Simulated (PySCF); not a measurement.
PySCF input (TPSS/def2-TZVPD):

```python
from pyscf import gto, scf, dft

mol = gto.M(
    atom='''
    Si    0.04390558   -0.06769682   -0.01869154
    H    -0.15716933    1.17845905   -0.86390070
    H    -0.74566751    0.21360056    1.24825763
    H     1.45766956    0.44463684    0.60925713
    H    -1.16951085   -0.88894093   -0.73193245
    ''',
    basis='def2-tzvpd',
    charge=-1,
    spin=1,
    verbose=4,
)

mf = dft.UKS(mol, xc='tpss').density_fit(auxbasis='def2-universal-jkfit')
mf.grids.level = 3
mf.conv_tol = 1e-9
mf.max_cycle = 100
mf.max_memory = 1500
mf.kernel()
if not mf.converged:
    mf = mf.newton()
    mf.kernel(mf.make_rdm1())
for _ in range(2):
    mo, _, stable, _ = mf.stability(return_status=True)
    if stable:
        break
    mf.kernel(mf.make_rdm1(mo, mf.mo_occ))
mf.analyze()
```

End of the output:

```
Extra cycle  E= -291.869602383568  delta_E= -3.81e-12  |g|= 1.01e-06  |ddm|= 9.25e-06
converged SCF energy = -291.869602383568  <S^2> = 0.75688782  2S+1 = 2.006876
uhf_internal: lowest eigs of H = [0.11488304 0.16891496 0.23325775]
<class 'pyscf.df.df_jk.DFUKS'> wavefunction is stable in the internal stability analysis
**** SCF Summaries ****
Total Energy =                        -291.869602383568179
Nuclear Repulsion Energy =              20.148563908431754
One-electron Energy =                 -447.667865416910161
Two-electron Energy =                  135.649699124910256
Two-electron Coulomb Energy =          158.203722518881534
DFT Exchange-Correlation Energy =      -22.554023393971281
HOMO-LUMO gap [eV] =                     1.383640021856094
**** MO energy ****
                             alpha | beta                alpha | beta
MO #1   energy= -65.4421391231465  | -65.4407435983322  occ= 1 | 1
MO #2   energy= -4.87465420957544  | -4.87291403970636  occ= 1 | 1
MO #3   energy= -3.24944002108167  | -3.24749800169519  occ= 1 | 1
MO #4   energy= -3.24925598636704  | -3.24686065367026  occ= 1 | 1
MO #5   energy= -3.24778195250538  | -3.24577030650447  occ= 1 | 1
MO #6   energy= -0.263919849986175 | -0.253685200933786 occ= 1 | 1
MO #7   energy= -0.101798366380558 | -0.0892307252852258 occ= 1 | 1
MO #8   energy= -0.0916825718131476 | -0.0836476668072658 occ= 1 | 1
MO #9   energy= -0.0505020071935682 | -0.0338730902111042 occ= 1 | 1
MO #10  energy= 0.0883804515868167 | 0.139228284947423  occ= 1 | 0
MO #11  energy= 0.15448649201211   | 0.16087456518545   occ= 0 | 0
MO #12  energy= 0.189192120762126  | 0.205961086134078  occ= 0 | 0
MO #13  energy= 0.224649994838016  | 0.229369718553584  occ= 0 | 0
MO #14  energy= 0.225811734034044  | 0.230934434664505  occ= 0 | 0
MO #15  energy= 0.226123662706099  | 0.233404242961664  occ= 0 | 0
MO #16  energy= 0.228604743144851  | 0.235933039690862  occ= 0 | 0
MO #17  energy= 0.240909148153146  | 0.241473921734371  occ= 0 | 0
MO #18  energy= 0.247573839454459  | 0.251611062391554  occ= 0 | 0
MO #19  energy= 0.273505418652423  | 0.296976656412951  occ= 0 | 0
MO #20  energy= 0.318510253721819  | 0.326838345519015  occ= 0 | 0
MO #21  energy= 0.31884440418743   | 0.332691435409871  occ= 0 | 0
MO #22  energy= 0.333452944096791  | 0.347611053304542  occ= 0 | 0
MO #23  energy= 0.379605898854771  | 0.385772772643568  occ= 0 | 0
MO #24  energy= 0.381682249849583  | 0.391060886678433  occ= 0 | 0
MO #25  energy= 0.391806774260021  | 0.401334380550212  occ= 0 | 0
MO #26  energy= 0.392362510838334  | 0.404241408109601  occ= 0 | 0
MO #27  energy= 0.410844381522167  | 0.429285635070137  occ= 0 | 0
MO #28  energy= 0.420863257450209  | 0.431529936011668  occ= 0 | 0
MO #29  energy= 0.434460011374577  | 0.437323536334688  occ= 0 | 0
MO #30  energy= 0.460411527823807  | 0.471391007142223  occ= 0 | 0
MO #31  energy= 0.495287711773937  | 0.502603683810278  occ= 0 | 0
MO #32  energy= 0.510738535197675  | 0.516820348971143  occ= 0 | 0
MO #33  energy= 0.553400164939568  | 0.567817120679889  occ= 0 | 0
MO #34  energy= 0.574895155918606  | 0.587091458783737  occ= 0 | 0
MO #35  energy= 0.604418698514748  | 0.616283109129596  occ= 0 | 0
MO #36  energy= 0.609442412525124  | 0.61926240822721   occ= 0 | 0
MO #37  energy= 0.615769869327907  | 0.619975013097775  occ= 0 | 0
MO #38  energy= 0.617119446397951  | 0.626113460213166  occ= 0 | 0
MO #39  energy= 0.624273156700693  | 0.636815790171484  occ= 0 | 0
MO #40  energy= 0.660100865814025  | 0.672957390452741  occ= 0 | 0
MO #41  energy= 0.721191917451431  | 0.747118339890333  occ= 0 | 0
MO #42  energy= 0.764824274615636  | 0.791790376719984  occ= 0 | 0
MO #43  energy= 0.823563209124655  | 0.834608483949355  occ= 0 | 0
MO #44  energy= 0.959550379661195  | 0.979809243511271  occ= 0 | 0
MO #45  energy= 1.20271430159737   | 1.22118051990764   occ= 0 | 0
MO #46  energy= 1.2133476979907    | 1.23321040249668   occ= 0 | 0
MO #47  energy= 1.22299731206765   | 1.23325634577919   occ= 0 | 0
MO #48  energy= 1.22675534184122   | 1.25689199093676   occ= 0 | 0
MO #49  energy= 1.26869560015225   | 1.30023294790847   occ= 0 | 0
MO #50  energy= 1.2936428931546    | 1.3151751285598    occ= 0 | 0
MO #51  energy= 1.33102195871814   | 1.34350491440335   occ= 0 | 0
MO #52  energy= 1.33465372781685   | 1.34739055850913   occ= 0 | 0
MO #53  energy= 1.34685753825676   | 1.3627432114705    occ= 0 | 0
MO #54  energy= 1.41088956114406   | 1.43080418445096   occ= 0 | 0
MO #55  energy= 1.42067474307201   | 1.44284971417033   occ= 0 | 0
MO #56  energy= 1.43374837747321   | 1.4549050645414    occ= 0 | 0
MO #57  energy= 1.67571963536156   | 1.69429665432888   occ= 0 | 0
MO #58  energy= 1.67785585106298   | 1.7026104920358    occ= 0 | 0
MO #59  energy= 1.71692685669142   | 1.72884860018129   occ= 0 | 0
MO #60  energy= 1.88494006808523   | 1.92625820434398   occ= 0 | 0
MO #61  energy= 1.95201730812085   | 1.98994647681341   occ= 0 | 0
MO #62  energy= 2.09041199864583   | 2.10327177500838   occ= 0 | 0
MO #63  energy= 2.1586028407681    | 2.16609045536944   occ= 0 | 0
MO #64  energy= 2.16446359837595   | 2.1813924051997    occ= 0 | 0
MO #65  energy= 2.19959004840166   | 2.22674160484628   occ= 0 | 0
MO #66  energy= 2.20431525357857   | 2.24189210717531   occ= 0 | 0
MO #67  energy= 2.28021218910189   | 2.29211800102192   occ= 0 | 0
MO #68  energy= 2.4104576702044    | 2.4552706518154    occ= 0 | 0
MO #69  energy= 2.67121574892837   | 2.68767095059721   occ= 0 | 0
MO #70  energy= 2.73186075784201   | 2.73913884379688   occ= 0 | 0
MO #71  energy= 3.00479528753988   | 3.07726073609743   occ= 0 | 0
MO #72  energy= 3.07113527245021   | 3.08112393881268   occ= 0 | 0
MO #73  energy= 3.13671687438349   | 3.17138584742096   occ= 0 | 0
MO #74  energy= 3.17002013588546   | 3.20962730265356   occ= 0 | 0
MO #75  energy= 3.28758874619089   | 3.33692571559565   occ= 0 | 0
MO #76  energy= 6.35469582972494   | 6.36653145613095   occ= 0 | 0
MO #77  energy= 6.38267551234021   | 6.39935804628411   occ= 0 | 0
MO #78  energy= 6.40570810505922   | 6.41444612523176   occ= 0 | 0
MO #79  energy= 10.5223200068375   | 10.5303294576716   occ= 0 | 0

To work with the spin densities directly, `use mulliken_meta_spin()` only printing them here.

 ** Mulliken spin pop alpha/beta on meta-lowdin orthogonal AOs **
 ** Mulliken Spin Density (per AO)  **
spin_pop of  0 Si 1s       -0.00000
spin_pop of  0 Si 2s       -0.00000
spin_pop of  0 Si 3s        0.13125
spin_pop of  0 Si 4s        0.00011
spin_pop of  0 Si 5s        0.00433
spin_pop of  0 Si 6s        0.00296
spin_pop of  0 Si 2px      -0.00001
spin_pop of  0 Si 2py      -0.00000
spin_pop of  0 Si 2pz      -0.00001
spin_pop of  0 Si 3px       0.08569
spin_pop of  0 Si 3py       0.26197
spin_pop of  0 Si 3pz       0.03674
spin_pop of  0 Si 4px       0.00463
spin_pop of  0 Si 4py       0.01108
spin_pop of  0 Si 4pz       0.00082
spin_pop of  0 Si 5px       0.00005
spin_pop of  0 Si 5py      -0.00002
spin_pop of  0 Si 5pz      -0.00009
spin_pop of  0 Si 6px       0.00000
spin_pop of  0 Si 6py       0.00000
[...]
```
